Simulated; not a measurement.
**Which is lower?**

Two relaxed structures of C$_{2}$H$_{4}$OS, singlet (PBE0-D4/def2-TZVP; forces vanish, vibrations not checked).

A:

| atom | x (Å) | y (Å) | z (Å) |
| --- | --- | --- | --- |
| O1 | -1.8335 | -0.6817 | 0.1490 |
| C2 | -0.8052 | -0.2656 | 0.6055 |
| C3 | 0.1435 | 0.6184 | -0.1499 |
| S4 | 1.6839 | -0.2960 | -0.4211 |
| H5 | -0.4630 | -0.5502 | 1.6220 |
| H6 | -0.2978 | 0.9588 | -1.0856 |
| H7 | 0.4281 | 1.4782 | 0.4623 |
| H8 | 1.1440 | -1.2620 | -1.1822 |

B:

O1  (1.513, -0.076, -0.293)
C2  (-0.715, -0.300, 0.601)
C3  (0.246, 0.529, -0.189)
S4  (-2.282, -0.466, 0.288)
H5  (-0.257, -0.809, 1.454)
H6  (-0.188, 0.782, -1.162)
H7  (0.401, 1.468, 0.356)
H8  (1.431, -0.859, -0.844)
(Å)

Computed with an electronic-structure code (basis: def2-TZVPP); correlated methods freeze the cores. B3LYP uses VWN-RPA correlation.

Which structure is lower at CCSD(T), and by how much? (To be estimated.)

Computed: A, by 11.87 kcal/mol (electronic energy, against the other). By their contacts, A is C₂H₄OS (O=CCS) and B is C₂H₄OS (OCC=S).

All methods give the same order:

```json
{"method": "PBE-D4", "E(B) − E(A) (kcal/mol)": "13.41"}
{"method": "r2SCAN-D4", "E(B) − E(A) (kcal/mol)": "13.55"}
{"method": "PBE0-D4", "E(B) − E(A) (kcal/mol)": "13.36"}
{"method": "B3LYP-D4", "E(B) − E(A) (kcal/mol)": "13.15"}
{"method": "wB97M-V", "E(B) − E(A) (kcal/mol)": "13.09"}
{"method": "HF", "E(B) − E(A) (kcal/mol)": "15.12"}
{"method": "MP2", "E(B) − E(A) (kcal/mol)": "12.11"}
{"method": "CCSD", "E(B) − E(A) (kcal/mol)": "12.44"}
{"method": "CCSD(T)", "E(B) − E(A) (kcal/mol)": "11.87"}
```

No T1 diagnostic of these runs exceeds 0.015. The restricted Hartree–Fock reference is unstable towards an unrestricted one at one or more of these structures.

For scale, one of the runs: CCSD(T)/def2-TZVPP, 191 basis functions, launched by `dft run in.yaml --threads 2 --pin off --events-out ev --progress --plain --max-ram 4352MiB`. The run took 55 s on 2 CPU threads of an Arm Neoverse V2 (shared host), with 2.1 GiB of host memory at its peak.
